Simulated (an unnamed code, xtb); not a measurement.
**C3H5FS: 12 structures ranked**

12 gas-phase structures of C3H5FS, from a drawn sample of its isomers (lower ones may exist). Each was relaxed with GFN2-xTB; where two conformers were screened, the lower at r2SCAN-D4/def2-SVP//GFN2-xTB is listed:

A. `FC1CSC1`, a singlet
B. `C[C@]1(F)CS1`, a singlet
C. `C[C@@H]1S[C@@H]1F`, a singlet
D. `CC(=S)CF`, a singlet
E. `CS/C=C/F`, a singlet
F. `F[C@@H]1CCS1`, a singlet
G. `CS/C=C\F`, a singlet
H. `FCCC=S`, a singlet
I. `F[C@@H]1C[C@H]1S`, a singlet
J. `C[C@@H]1S[C@H]1F`, a singlet
K. `FC[C@@H]1CS1`, a singlet
L. `C=C(F)SC`, a singlet

Task: Estimate their order in r2SCAN-D4/def2-SVP//GFN2-xTB energy at these geometries, lowest first.

Result: Calculated order at r2SCAN-D4/def2-SVP//GFN2-xTB: B (0.0), C (7.1), J (9.4), D (9.7), F (22.8), K (23.6), A (24.4), H (35.8), L (38.7), G (43.0), E (54.3), I (61.1) kJ/mol. Less than 1 kcal/mol parts C and J; J and D; F and K; K and A; H and L, so the order within those pairs means little.

Energies above the lowest of each column, in kJ/mol; the last columns are at r2SCAN-D4/def2-SVP geometries and were run for some of them only (a dash: not run or not comparable):

```csv
structure,GFN2-xTB,HF/STO-3G,r2SCAN-D4/def2-SVP//GFN2-xTB,r2SCAN-D4/def2-SVP,CCSD(T)/def2-SVP + ΔMP2/def2-TZVPP
B,3.7,59.4,0.0,0.0,0.0
C,10.6,66.8,7.1,7.1,9.0
J,7.7,65.9,9.4,9.2,8.5
D,20.8,135.8,9.7,9.3,7.1
F,3.1,0.0,22.8,22.5,10.0
K,15.0,88.4,23.6,23.0,–
A,0.0,8.0,24.4,–,–
H,46.3,143.1,35.8,–,–
L,60.1,92.8,38.7,–,–
G,62.2,105.4,43.0,–,–
E,59.4,103.5,54.3,–,–
I,42.8,120.9,61.1,–,–
```

CCSD(T)/def2-SVP + ΔMP2/def2-TZVPP puts B lowest of those it was run on; GFN2-xTB picks A, HF/STO-3G picks F. CCSD(T)/def2-SVP + ΔMP2/def2-TZVPP orders those it was run on as B (0.0), D (7.1), J (8.5), C (9.0), F (10.0) kJ/mol. Less than 1 kcal/mol parts D and J; J and C; C and F, so the order within those pairs means little. Flexible structures stand in one conformer each, not always the lowest. Frequencies (r2SCAN-D4/def2-SVP) were run for B, C, D, F, J alone. The ΔMP2 step shifts differences by up to 18.4 kJ/mol, which makes them less sure. ΔMP2 is the change of the MP2 energy from the smaller to the larger basis.

Over these structures GFN2-xTB departs from r2SCAN-D4/def2-SVP//GFN2-xTB by 12.2 kJ/mol on average once a common shift is removed. The r2SCAN-D4/def2-SVP//GFN2-xTB energy: about 1.6 s on a shared host (unnamed code, xtb 6.7.1).

Hardware used for the timed runs behind this: 2 threads of Intel Xeon at 2.7 GHz. The machines were shared, and the unnamed code was a development build.
